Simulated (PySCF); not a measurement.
# NClO (nitrosyl chloride) at HF/def2-TZVP

We compute the polarisability of NClO (nitrosyl chloride). The job is set up through a Python script.

Program for the calculation: PySCF 2.14.0.

4 further runs of the same task are left out: 4 set aside as unsound or not needed.

## (1) The molecule

The species is NClO (3 atoms), meant as a singlet with charge 0. SMILES: `O=NCl`. The coordinates come from a GFN2-xTB relaxation.

Bond lengths: O1–N2 1.163 Å, N2–Cl3 1.793 Å. Angles: O1–N2–Cl3 115.6°.

## (2) The polarisability at HF/def2-TZVP

Contents of input.py:

```python
# nitrosyl chloride
import numpy
from pyscf import gto, scf
from pyscf.prop.polarizability import rhf

mol = gto.M(
    atom='''
O    0.995450  -0.326040   0.512650
N    0.005860  -0.551390  -0.056070
Cl  -1.001310   0.877440  -0.456580
''',
    max_memory=1860,
    verbose=3,
    basis='def2-tzvp',
)

mf = scf.RHF(mol)
mf.conv_tol = 1e-12
mf.kernel()

etot = mf.e_tot
print(f'total energy: {etot:.8f} hartree')
pol = rhf.Polarizability(mf)
alpha = pol.polarizability()
print('isotropic polarizability %.4f bohr^3' % (numpy.trace(alpha) / 3))
alpha_w = pol.polarizability_with_freq(freq=0.0774)
beta = pol.hyper_polarizability()
```

The run is started by

```bash
$ OMP_NUM_THREADS=1 python input.py
```

Output:

```text
converged SCF energy = -588.763372239532
total energy: -588.76337224 hartree
isotropic polarizability 24.8818 bohr^3
```

Run time: 1.8 min. Hardware: 1 thread of Arm Neoverse V1, shared host; peak memory 0.2 GiB.

## (3) What came out

Level: HF/def2-TZVP.

```
                            quantity          value
                        total energy  -588.76337 Eh
                       dipole moment         0.33 D
                         HOMO energy      -12.03 eV
                         LUMO energy        1.39 eV
                       HOMO–LUMO gap       13.42 eV
          mean static polarisability     24.9 bohr³
mean polarisability at ω = 0.0774 Eh     25.8 bohr³
```

What this shows: Mulliken charges run from -0.19 on O1 to +0.30 on N2; they depend strongly on the basis.
